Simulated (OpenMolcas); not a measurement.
# C2H2FN (SMILES N=C=CF), step by step, part 2 of 2

OpenMolcas 26.06. The steps go on from the part before.

## (5) A search for a crossing of two states at CASSCF(4,5)/ANO-S-VDZ (2 states averaged) (run 20)

Contents of struct.xyz:

```xyz
6

N     -0.163850     1.315300    -0.861080
C     -0.039270     0.308620    -0.198730
C      0.207610    -0.642510     0.655790
F      1.139330    -1.601250     0.434200
H     -0.829560     1.376010    -1.622650
H     -0.314260    -0.756170     1.592480
```

Contents of step20.inp:

```
&GATEWAY
Coord
struct.xyz
Basis
ANO-S-VDZ
Group
NoSym
Constraints
a = EDiff 1 2
Value
a = 0.0
End of Constraints
>>> COPY $CurrDir/step2.RasOrb $Project.RasOrb
>>> EXPORT MOLCAS_MAXITER=40
>>> Do While
&SEWARD
&RASSCF
FileOrb
$Project.RasOrb
Spin
1
Nactel
4 0 0
Inactive
13
Ras2
5
CIRoot
2 2 1
OrbListing
Nothing
&SLAPAF
>>> EndDo
```

Launch:

```sh
$ export MOLCAS_MEM=1860
$ pymolcas step20.inp > step20.log
```

The log of the run:

```text
--- Start Module: gateway ---

                                              &GATEWAY

                       available to each process: 1.9 GB of memory, 1 thread

++    Symmetry information:
      ---------------------

                    Character Table for C1

                             E
                    a        1  x, y, xy, Rz, z, xz, Ry, yz, Rx, I
--

++    Basis set information:
      ----------------------

      Basis set label: N.ANO-S...3S2P.

      Electronic valence basis set:
      ------------------
      Associated Effective Charge   7.000000 au
      Associated Actual Charge      7.000000 au
      Nuclear Model: Point charge

      Shell  nPrim  nBasis  Cartesian Spherical Contaminant
         s      10       3        X
         p       6       2        X

      Basis set label: C.ANO-S...3S2P.

      Electronic valence basis set:
      ------------------
      Associated Effective Charge   6.000000 au
      Associated Actual Charge      6.000000 au
      Nuclear Model: Point charge

      Shell  nPrim  nBasis  Cartesian Spherical Contaminant
         s      10       3        X
         p       6       2        X

      Basis set label: F.ANO-S...3S2P.

      Electronic valence basis set:
      ------------------
      Associated Effective Charge   9.000000 au
      Associated Actual Charge      9.000000 au
      Nuclear Model: Point charge

      Shell  nPrim  nBasis  Cartesian Spherical Contaminant
         s      10       3        X
         p       6       2        X

      Basis set label: H.ANO-S...2S.

      Electronic valence basis set:
      ------------------
      Associated Effective Charge   1.000000 au
      Associated Actual Charge      1.000000 au
      Nuclear Model: Point charge

      Shell  nPrim  nBasis  Cartesian Spherical Contaminant
         s       7       2        X
--

++    Molecular structure info:
      -------------------------

                    ************************************************
                    **** Cartesian Coordinates / bohr, angstrom ****
                    ************************************************

     Center  Label                x              y              z                     x              y              z
        1      N1              -0.309632       2.485557      -1.627205             -0.163850       1.315300      -0.861080
        2      C2              -0.074210       0.583207      -0.375545             -0.039270       0.308620      -0.198730
        3      C3               0.392326      -1.214168       1.239263              0.207610      -0.642510       0.655790
        4      F4               2.153022      -3.025924       0.820519              1.139330      -1.601250       0.434200
        5      H5              -1.567641       2.600282      -3.066364             -0.829560       1.376010      -1.622650
        6      H6              -0.593865      -1.428954       3.009351             -0.314260      -0.756170       1.592480

                    ***************************************
                    *    InterNuclear Distances / bohr    *
                    ***************************************

               1 N1            2 C2            3 C3            4 F4            5 H5            6 H6
    1 N1       0.000000
    2 C2       2.289325        0.000000
    3 C3       4.732584        2.460858        0.000000
    4 F4       6.514018        4.406468        2.560831        0.000000
    5 H5       1.914922        3.679597        6.077000        7.784946        0.000000
    6 H6       6.074689        3.971947        2.037625        3.858327        7.355087        0.000000

                    *******************************************
                    *    InterNuclear Distances / angstrom    *
                    *******************************************

               1 N1            2 C2            3 C3            4 F4            5 H5            6 H6
    1 N1       0.000000
    2 C2       1.211459        0.000000
    3 C3       2.504376        1.302230        0.000000
    4 F4       3.447070        2.331802        1.355133        0.000000
    5 H5       1.013333        1.947159        3.215810        4.119616        0.000000
    6 H6       3.214587        2.101864        1.078265        2.041739        3.892144        0.000000

                    **************************************
                    *    Valence Bond Angles / degree    *
                    **************************************
                          Atom centers                 Phi
                      2 C2       1 N1       5 H5       121.89
                      1 N1       2 C2       3 C3       170.13
                      2 C2       3 C3       4 F4       122.67
                      2 C2       3 C3       6 H6       123.73
                      4 F4       3 C3       6 H6       113.59

           ***************************************************************
           *              Valence Dihedral Angles / degree               *
           ***************************************************************
                    Atom centers                       Phi1     Phi2     Theta
           3 C3       2 C2       1 N1       5 H5        170.13   121.89  -165.64
           1 N1       2 C2       3 C3       4 F4        170.13   122.67  -105.02
           1 N1       2 C2       3 C3       6 H6        170.13   123.73    76.09
--

            Nuclear Potential Energy            100.36839414 au

--- Stop Module: gateway /rc=_RC_ALL_IS_WELL_ ---

>>> COPY step2.RasOrb step20.RasOrb

>>> EXPORT MOLCAS_MAXITER = 40

--- Start Module: seward ---

                                              &SEWARD

[... 86 lines left out ...]
      weights                                0.500 0.500
[... 45 lines left out ...]
      Note: transformation to natural orbitals
[... 4 lines left out ...]
      conf/sym  11111     Coeff  Weight
[... 9 lines left out ...]
      conf/sym  11111     Coeff  Weight
[... 14 lines left out ...]
      *                                                    Final results                                                     *
[... 16 lines left out ...]
      Final state energy(ies):
[... 4 lines left out ...]
      Von Neumann Entropy (Root   1) =  0.39326
[... 105 lines left out ...]
      Dipole Moment (debye):
[... 53 lines left out ...]
      Spin density orbitals for root   1 are written to the SPDORB.1 file
[... 62 lines left out ...]
     Natural orbitals are used in the last CI
[... 9 lines left out ...]
 Warning perturbation number                     1  might diverge
[... 128 lines left out ...]
     Weights                                   0.500 0.500
[... 19 lines left out ...]
     Convergence threshold=               1.0000E-04
[... 17 lines left out ...]
      Dipole Moment (debye):
[... 131 lines left out ...]
     RASSCF state energy =           -230.6803025814
[... 14 lines left out ...]
      Perturbation no:    1 converged in   13 steps.
[... 96 lines left out ...]
 Convergence criterion on step/parameter<=: 3.0E-04
[... 32 lines left out ...]
           Average energy    =      -230.60738660 hartree
[... 18 lines left out ...]
 Convergence not reached yet!
[... 191 lines left out ...]
       +  Value      Threshold Converged? +  Value      Threshold Converged? +
[... 145 lines left out ...]
Iter      Energy       Change     Norm      Max    Element    Max     Element     Final Energy Update Update   Index
[... 145 lines left out ...]
           Average energy    =      -230.60081299 hartree
[... 21 lines left out ...]
 Convergence not reached yet!
[... 147 lines left out ...]
       +  Value      Threshold Converged? +  Value      Threshold Converged? +
[... 145 lines left out ...]
Iter      Energy       Change     Norm      Max    Element    Max     Element     Final Energy Update Update   Index
[... 151 lines left out ...]
           Average energy    =      -230.55658572 hartree
[... 24 lines left out ...]
 Convergence not reached yet!
[... 148 lines left out ...]
       +  Value      Threshold Converged? +  Value      Threshold Converged? +
[... 143 lines left out ...]
Iter      Energy       Change     Norm      Max    Element    Max     Element     Final Energy Update Update   Index
[... 147 lines left out ...]
           Average energy    =      -230.54015924 hartree
[... 22 lines left out ...]
 Convergence not reached yet!
[... 147 lines left out ...]
       +  Value      Threshold Converged? +  Value      Threshold Converged? +
[... 62 lines left out ...]
Iter      Energy       Change     Norm      Max    Element    Max     Element     Final Energy Update Update   Index
[... 147 lines left out ...]
           Average energy    =      -230.60667123 hartree
[... 22 lines left out ...]
 Convergence not reached yet!
[... 146 lines left out ...]
       +  Value      Threshold Converged? +  Value      Threshold Converged? +
[... 144 lines left out ...]
Iter      Energy       Change     Norm      Max    Element    Max     Element     Final Energy Update Update   Index
[... 147 lines left out ...]
           Average energy    =      -230.60714974 hartree
[... 22 lines left out ...]
 Convergence not reached yet!
[... 147 lines left out ...]
       +  Value      Threshold Converged? +  Value      Threshold Converged? +
[... 144 lines left out ...]
Iter      Energy       Change     Norm      Max    Element    Max     Element     Final Energy Update Update   Index
[... 146 lines left out ...]
           Average energy    =      -230.60732705 hartree
[... 22 lines left out ...]
 Convergence not reached yet!
[... 147 lines left out ...]
       +  Value      Threshold Converged? +  Value      Threshold Converged? +
[... 145 lines left out ...]
Iter      Energy       Change     Norm      Max    Element    Max     Element     Final Energy Update Update   Index
[... 147 lines left out ...]
           Average energy    =      -230.60705421 hartree
[... 22 lines left out ...]
 Convergence not reached yet!
[... 109 lines left out ...]
  Irreducible representation: a
 ------------------------------------------------------------------------------------------
                              X                       Y                       Z
 ------------------------------------------------------------------------------------------
  N1               -1.73750956526086E+01   -1.87881624819986E+01    5.13994019100255E+00
  C2                6.31794678731676E+00    1.57720557441705E+01    4.41066285664517E+00
  C3               -2.93498055630642E+00   -4.15204393765908E+00   -6.78059964588603E+00
  F4                6.47112149196041E+00    1.73659988456016E+00    2.83260741289468E-01
  H5                1.34112084374481E+01    6.44538111994428E+00   -9.29819020500889E-01
  H6               -5.89020050780969E+00   -1.01383032901710E+00   -2.12344512254991E+00
 ------------------------------------------------------------------------------------------

               norm:      36.9964
--- Stop Module: alaska /rc=_RC_ALL_IS_WELL_ ---
--- Module alaska spent 1 second ---

>>> EXPORT MOLCAS_TRAP = UNKNOWN_VARIABLE

--- Start Module: slapaf ---
A        : Energy difference =         0.00217200 hartree,         5.70259746 kJ/mol
           Average energy    =      -230.60657077 hartree
NADC     : H12               =         0.00000000 hartree

**********************************************************************************************************************
*                                    Energy Statistics for Geometry Optimization                                     *
**********************************************************************************************************************
                       Energy     Grad      Grad              Step                 Estimated   Geom       Hessian
Iter      Energy       Change     Norm      Max    Element    Max     Element     Final Energy Update Update   Index
  1   -230.60738660  0.00000000 0.353431 -0.205162 nrc004   0.158287* nrc004     -230.65955667 RS-RFO  None      0
  2   -230.58932296  0.01806364 0.555103  0.280277 nrc009   0.166674* nrc010     -230.63084069 RS-RFO  BFGS      0
  3   -230.60356465 -0.01424169 0.375025 -0.253274 nrc007  -0.192614* nrc009     -230.62341208 RS-RFO  BFGS      0
[... 36 lines of this table left out ...]
 40   -230.60657077  0.00048344 0.012438  0.006272 nrc008  -0.254893  nrc008     -230.60686318 RS-RFO  BFGS      0

       +----------------------------------+----------------------------------+
       +    Cartesian Displacements       +    Gradient in internals         +
       +  Value      Threshold Converged? +  Value      Threshold Converged? +
 +-----+----------------------------------+----------------------------------+
 + RMS + 9.5499E-02  1.2000E-03     No    + 3.5905E-03  3.0000E-04     No    +
 +-----+----------------------------------+----------------------------------+
 + Max + 1.6487E-01  1.8000E-03     No    + 6.2720E-03  4.5000E-04     No    +
 +-----+----------------------------------+----------------------------------+

 No convergence after max iterations

*****************************************************************************************************************
*****************************************************************************************************************

++ Geometry section

********************************************************************************
  Geometrical information of the final structure
********************************************************************************

  NOTE: on convergence the final predicted structure will be printed here.
  This is not identical to the structure printed in the head of the output.

 *********************************************************
 * Nuclear coordinates of the final structure / bohr     *
 *********************************************************
  ATOM              X               Y               Z
  N1              -0.602757        1.746071       -2.602626
  C2               0.106286        0.286757       -0.834772
  C3               0.408891       -1.194277        1.278126
  F4               1.733139       -3.477359        1.100265
  H5              -1.667670        3.331038       -2.158836
  H6               0.022111       -0.692230        3.217861

 *********************************************************
 * Nuclear coordinates of the final structure / angstrom *
 *********************************************************
  ATOM              X               Y               Z
  N1              -0.318965        0.923981       -1.377250
  C2               0.056244        0.151745       -0.441742
  C3               0.216376       -0.631984        0.676355
  F4               0.917138       -1.840139        0.582235
  H5              -0.882493        1.762710       -1.142407
  H6               0.011701       -0.366312        1.702819

                    ***************************************
                    *    InterNuclear Distances / bohr    *
                    ***************************************

               1 N1            2 C2            3 C3            4 F4            5 H5
    1 N1       0.000000
    2 C2       2.399511        0.000000
    3 C3       4.972859        2.597955        0.000000
    4 F4       6.815573        4.534268        2.645322        0.000000
    5 H5       1.960385        3.764003        6.050066        8.278981        0.000000
    6 H6       6.341439        4.170052        2.040642        3.894711        6.924661

               6 H6
    6 H6       0.000000

                    *******************************************
                    *    InterNuclear Distances / angstrom    *
                    *******************************************

               1 N1            2 C2            3 C3            4 F4            5 H5
    1 N1       0.000000
    2 C2       1.269766        0.000000
    3 C3       2.631524        1.374779        0.000000
    4 F4       3.606646        2.399431        1.399844        0.000000
    5 H5       1.037391        1.991825        3.201557        4.381048        0.000000
    6 H6       3.355745        2.206697        1.079861        2.060992        3.664373

               6 H6
    6 H6       0.000000

                    **************************************
                    *    Valence Bond Angles / degree    *
                    **************************************
                          Atom centers                 Phi
                      2 C2       1 N1       5 H5       119.04
                      1 N1       2 C2       3 C3       168.61
                      2 C2       3 C3       4 F4       119.71
                      2 C2       3 C3       6 H6       127.64
                      4 F4       3 C3       6 H6       111.79

           ***************************************************************
           *              Valence Dihedral Angles / degree               *
           ***************************************************************
                    Atom centers                       Phi1     Phi2     Theta
           3 C3       2 C2       1 N1       5 H5        168.61   119.04    38.10
           1 N1       2 C2       3 C3       4 F4        168.61   119.71   143.26
           1 N1       2 C2       3 C3       6 H6        168.61   127.64   -48.27
--
--- Stop Module: slapaf /rc=_RC_NOT_CONVERGED_ ---

.#######################.
.# Convergence problem #.
.#######################.

    Timing: Wall=323.47 User=220.83 System=37.93
```

It took 5.4 min on 1 thread of Arm Neoverse V2, shared host; peak memory 0.37 GiB.

The run stopped without converging.

## (6) All runs side by side

```tsv
run	level	starting guess	task	partner	energy (Eh)	dipole moment (D) of the reference	wall time
1	HF/ANO-S-VDZ	–	energy	base	-230.635367	2.93	2.5 s
2	CASSCF(4,5)/ANO-S-VDZ (4 states averaged)	orbitals of step 1	excited	base	-230.661157	3.12	4.2 s
3	MC-PDFT[tLSDA](4,5)/ANO-S-VDZ (4 states averaged)	orbitals of step 2	excited	base	-230.677353	3.12	6 s
4	RASSCF(4,9)/ANO-S-VDZ (4 states averaged)	orbitals of step 2	excited	base	not converged	–	59 s
5	CASSCF(4,5)/ANO-S-VDZ (4 states averaged, root 2)	orbitals of step 2	optimise	base	not converged	–	3.4 min
6	MC-PDFT[ftLSDA](4,5)/ANO-S-VDZ (4 states averaged)	orbitals of step 2	excited	base	-230.759966	–	5.1 s
7	CASSCF(4,5)/ANO-S-VDZ (valence bond yes)	orbitals of step 2	energy	base	-230.700164	2.97	3.3 s
8	CASSCF(4,5)/ANO-S-VDZ	orbitals of step 2	optimise	base	-230.705273	3.07	33 s
9	CASSCF(4,5)/ANO-S-VDZ (root 4, 4 states averaged)	orbitals of step 2	gradient	base	-230.378570	–	4.8 s
10	PC-NEVPT2(4,5)/ANO-S-VDZ (pt2 variant QD-PC-NEVPT2, 4 states averaged)	orbitals of step 2	excited	base	-231.036574	3.12	4.2 s
11	PC-NEVPT2(4,5)/ANO-S-VDZ (pt2 variant QD-PC-NEVPT2, 4 states averaged)	orbitals of step 2	excited	triplet	-230.897218	2.87	5.1 s
12	CASPT2(4,5)/ANO-S-VDZ (ipea shift 0.25 Eh, pt2 variant XDW, 4 states averaged, sigma2 shift 0.3)	orbitals of step 2	excited	base	-231.030641	3.12	4.5 s
13	CASPT2[IPEA 0](4,5)/ANO-S-VDZ (casscf thresholds set, ipea shift 0 Eh, pt2 variant MS, real shift 0.3 Eh)	orbitals of step 2	excited	base	-231.020679	3.12	4.5 s
14	CASPT2(4,5)/ANO-S-VDZ (PCM chlorobenzene, ipea shift 0.25 Eh, pt2 variant MS, 4 states averaged)	orbitals of step 2	excited	base	-231.034104	3.53	12 s
15	CASSCF(4,5)/ANO-S-VDZ (root 2, 4 states averaged, time step au 10)	orbitals of step 2	md	base	-230.528912	–	83 s
16	CASPT2(4,5)/ANO-S-VDZ (ipea shift 0.25 Eh, pt2 variant XMS, real shift 0.2 Eh, 5 states averaged)	orbitals of step 2	excited	base	-231.035304	2.85	6 s
17	CASPT2[IPEA 0](4,5)/ANO-S-VDZ (ipea shift 0 Eh, pt2 variant MS, 4 states averaged, sigma2 shift 0.3)	orbitals of step 2	excited	base	-231.025873	3.12	4.8 s
18	CASSCF(4,5)/ANO-S-VDZ (4 states averaged)	orbitals of step 2	excited	base	-230.661157	3.12	3.9 s
19	CASPT2(3,5)/ANO-S-VDZ (ipea shift 0.25 Eh, pt2 variant SS)	orbitals of step 2	energy	cation	-230.685262	–	4.2 s
20	CASSCF(4,5)/ANO-S-VDZ (2 states averaged)	orbitals of step 2	crossing	base	not converged	–	5.4 min
```

## (7) What came out

The summary covers parts 1 to 2.

```
                                        quantity          value
                    doublet cation: total energy  -230.68526 Eh
vertical energy of the triplet above the singlet       3.792 eV
```

At this shape the triplet lies 3.79 eV (87 kcal/mol) above the singlet. All runs together took 13 min, the longest 5.4 min. 3 of the 20 runs did not end normally.
